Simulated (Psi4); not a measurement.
# S2O (Disulfur monoxide) at wB97X-D/heavy-aug-cc-pVDZ (sweep point 3)

Aim: the vertical singlet–triplet gap of S2O (Disulfur monoxide) at wB97X-D/heavy-aug-cc-pVDZ (sweep point 3), from 2 runs. 

The results are computed with Psi4 1.11.

## (1) Starting point

S2O: 3 atoms, total charge 0, spin state singlet. As SMILES, `O=S=S`. The shape is that of a GFN2-xTB optimisation.

Bond lengths: O1–S2 1.448 Å, S2–S3 1.909 Å. Angles: O1–S2–S3 114.6°.

## (2) The energy at wB97X-D/heavy-aug-cc-pVDZ (sweep point 3)

File job.in:

```
memory 1600 MB

molecule mol {
  O      0.431370     1.195520     0.483120
  S      0.559470    -0.210460     0.159300
  S     -0.990830    -0.985060    -0.642420
  units angstrom
  symmetry c1
}

set reference rks
set puream true
set scf_type pk
set dft_radial_points 99
set dft_spherical_points 590

E, wfn = energy('wb97x-d/heavy-aug-cc-pVDZ', return_wfn=True)
```

Launch:

```console
$ psi4 job.in job.out -n 1
```

job.out:

```text
[...]
  Running in c1 symmetry.
[...]
  Nuclear repulsion =  141.589658025273081
[...]
  Multiplicity = 1
[...]
  Nalpha       = 20
  Nbeta        = 20
[...]
    Number of basis functions: 77
[...]
   @RKS iter   1:  -871.38850747597462    4.46795e-02   7.93580e-03 ADIIS/DIIS
[...]
   @RKS iter   9:  -871.54430984522787   -2.61863e-08   6.06629e-07 DIIS
[...]
    Orbital Energies [Eh]
    ---------------------
    Doubly Occupied:
       1A    -89.226080     2A    -89.080201     3A    -19.326479
       4A     -8.231307     5A     -8.100844     6A     -6.179238
       7A     -6.178110     8A     -6.173245     9A     -6.049250
      10A     -6.046928    11A     -6.039940    12A     -1.216052
      13A     -0.925303    14A     -0.712557    15A     -0.560733
      16A     -0.557925    17A     -0.557457    18A     -0.396852
      19A     -0.393922    20A     -0.367424
[...]
  @RKS Final Energy:  -871.54430984522787
   => Energetics <=
    Nuclear Repulsion Energy =            141.5896580252730814
    One-Electron Energy =               -1483.6684891616055211
    Two-Electron Energy =                 514.1091638177696268
    DFT Exchange-Correlation Energy =     -43.5745292476690409
    Empirical Dispersion Energy =          -0.0001132789961295
    VV10 Nonlocal Energy =                  0.0000000000000000
    Total Energy =                       -871.5443098452278718
[...]
 Multipole Moments:
 ------------------------------------------------------------------------------------
     Multipole            Electronic (a.u.)      Nuclear  (a.u.)        Total (a.u.)
 ------------------------------------------------------------------------------------
 L = 1.  Multiply by 2.5417464519 to convert [e a0] to [Debye]
 Dipole X            :          0.2498098           -0.0058035            0.2440063
 Dipole Y            :         -0.5056575           -0.0124088           -0.5180664
 Dipole Z            :          0.0000000           -0.0000000            0.0000000
 Magnitude           :                                                    0.5726533
[...]
```

Run time: 31 s. Hardware: 1 thread of Intel Xeon Platinum 8488C (Sapphire Rapids), shared host; peak memory 0.76 GiB.

## (3) The triplet at the same level

File os2.inp:

```
memory 1600 MB

molecule {
  0 3
  O      0.431370     1.195520     0.483120
  S      0.559470    -0.210460     0.159300
  S     -0.990830    -0.985060    -0.642420
  units angstrom
  symmetry c1
}

set globals {
  basis                heavy-aug-cc-pVDZ
  reference            uks
  puream               true
  scf_type             pk
  dft_radial_points    99
  dft_spherical_points 590
  maxiter              150
}

energy('wb97x-d')
```

Launch:

```console
$ psi4 -i os2.inp -o os2.out -n 1
```

os2.out:

```text
[...]
  Running in c1 symmetry.
[...]
  Nuclear repulsion =  141.589658025273081
[...]
  Multiplicity = 3
[...]
  Nalpha       = 21
  Nbeta        = 19
[...]
    Number of basis functions: 77
[...]
   @UKS iter   1:  -871.31929660946821    1.13890e-01   7.88338e-03 DIIS/ADIIS
[...]
   @UKS iter  15:  -871.47954351379542   -1.21144e-08   6.57466e-07 DIIS
[...]
   @S^2 Observed:                2.009880093E+00
[...]
    Orbital Energies [Eh]
    ---------------------
    Alpha Occupied:
       1A    -89.174965     2A    -89.116666     3A    -19.303304
       4A     -8.188548     5A     -8.138067     6A     -6.137098
       7A     -6.133827     8A     -6.132365     9A     -6.092330
      10A     -6.082818    11A     -6.077073    12A     -1.204326
      13A     -0.950862    14A     -0.730365    15A     -0.566394
      16A     -0.559140    17A     -0.553377    18A     -0.430083
      19A     -0.429618    20A     -0.394652    21A     -0.299606
    Alpha Virtual:
      22A      0.040527    23A      0.068476    24A      0.082962
      25A      0.094940    26A      0.101697    27A      0.113515
[...]
  @UKS Final Energy:  -871.47954351379542
   => Energetics <=
    Nuclear Repulsion Energy =            141.5896580252730814
    One-Electron Energy =               -1483.8382212654703380
    Two-Electron Energy =                 514.3814641701931123
    DFT Exchange-Correlation Energy =     -43.6123311647952860
    Empirical Dispersion Energy =          -0.0001132789961295
    VV10 Nonlocal Energy =                  0.0000000000000000
    Total Energy =                       -871.4795435137954200
[...]
 Multipole Moments:
 ------------------------------------------------------------------------------------
     Multipole            Electronic (a.u.)      Nuclear  (a.u.)        Total (a.u.)
 ------------------------------------------------------------------------------------
 L = 1.  Multiply by 2.5417464519 to convert [e a0] to [Debye]
 Dipole X            :         -0.2279024           -0.0058035           -0.2337059
 Dipole Y            :         -0.7515220           -0.0124088           -0.7639308
 Dipole Z            :          0.0000000           -0.0000000            0.0000000
 Magnitude           :                                                    0.7988797
[...]
```

Run time: 43 s. Hardware: 1 thread of Intel Xeon Platinum 8488C (Sapphire Rapids), shared host; peak memory 0.76 GiB.

## (4) Results

Level: wB97X-D/heavy-aug-cc-pVDZ (sweep point 3).

```
                                        quantity          value
                           singlet: total energy  -871.54431 Eh
                          singlet: dipole moment         1.46 D
                            singlet: HOMO energy      -10.00 eV
                            singlet: LUMO energy       -2.46 eV
                          singlet: HOMO–LUMO gap        7.54 eV
                      singlet: dispersion energy   -0.30 kJ/mol
                           triplet: total energy  -871.47954 Eh
                          triplet: dipole moment         2.03 D
     triplet: HOMO energy (highest over α and β)       -8.15 eV
      triplet: LUMO energy (lowest over α and β)       -4.14 eV
                      triplet: dispersion energy   -0.30 kJ/mol
                                   triplet: ⟨S²⟩          2.010
vertical energy of the triplet above the singlet       1.762 eV
```

**Reading.** At this shape the triplet lies 1.76 eV (170 kJ/mol) above the singlet.
